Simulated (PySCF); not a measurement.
Several species in one continuum solvent.

All values: PBE0/pcSseg-1 (PySCF, non-relativistic), each on one gas-phase PBE0-D3(BJ)/def2-SVP geometry that isn't relaxed in the solvent. The solvent is an IEF-PCM continuum (van der Waals radii × 1.2). Specific hydrogen bonds and non-electrostatic terms are outside this model. Spin–orbit coupling is left out although an atom past zinc is present.

Question: Order them by E(solvent) − E(gas) in chloroform (ε = 4.711), most negative first (kJ/mol).
A. `[CH3:1][C:2]#[C:3][BH:4][O:5][C:6]([F:7])([F:8])[F:9]` with C3–B4–O5–C6 -1°
B. `F` (HF)
C. `[CH3:1][CH2:2][O:3][C:4](=[O:5])[C:6]([F:7])([F:8])[F:9]` with C1–C2–O3–C4 82°, C2–O3–C4–O5 1°
D. `[H]/[N:1]=[CH:2]\[GeH:3]([GeH3:4])[GeH3:5]` with N1–C2–Ge3–Ge4 -113°
E. `[CH3:1][C:2](=[O:3])[O:4][c:5]1[cH:6][cH:7][n:8][cH:9][cH:10]1` with C1–C2–O4–C5 177°, C2–O4–C5–C6 1°
F. `[H]/[N:1]=[CH:2]\[SiH2:3][SH:4]` with N1–C2–Si3–S4 -124°, C2–Si3–S4–H 59°

Answer: E (-21.6), F (-18.8), B (-15.6), C (-13.7), D (-12.8), A (-10.3).

| SMILES | charge | ΔE (kJ/mol) | polarisation term (kJ/mol) | HOMO shift (eV) | dipole gas (D) | dipole solvent (D) | atoms |
| --- | --- | --- | --- | --- | --- | --- | --- |
| CC(=O)Oc1ccncc1 | 0 | -21.6 | -23.9 | -0.18 | 3.43 | 4.16 | 17 |
| [H]/N=C\[SiH2]S | 0 | -18.8 | -20.9 | +0.07 | 1.11 | 1.33 | 9 |
| F | 0 | -15.6 | -16.6 | -0.02 | 1.90 | 2.04 | 2 |
| CCOC(=O)C(F)(F)F | 0 | -13.7 | -14.7 | -0.05 | 3.13 | 3.54 | 14 |
| [H]/N=[CH]\[GeH]([GeH3])[GeH3] | 0 | -12.8 | -14.2 | 0.00 | 1.88 | 2.27 | 14 |
| CC#CBOC(F)(F)F | 0 | -10.3 | -11.3 | +0.04 | 3.17 | 3.71 | 13 |

Over the 6 neutral species the correlation coefficient of ΔE with the squared gas-phase dipole is 0.03. The polarisation term is half the interaction of the solute with the induced surface charges.

Timing: 12 timed runs behind this (PBE0/pcSseg-1 NMR shielding; inputs of 2 to 17 atoms) took 0.51 to 70 s of wall time each (median 37 s), on one thread of various Arm Neoverse and Intel Xeon processors (where recorded). Some hosts were shared with other jobs.
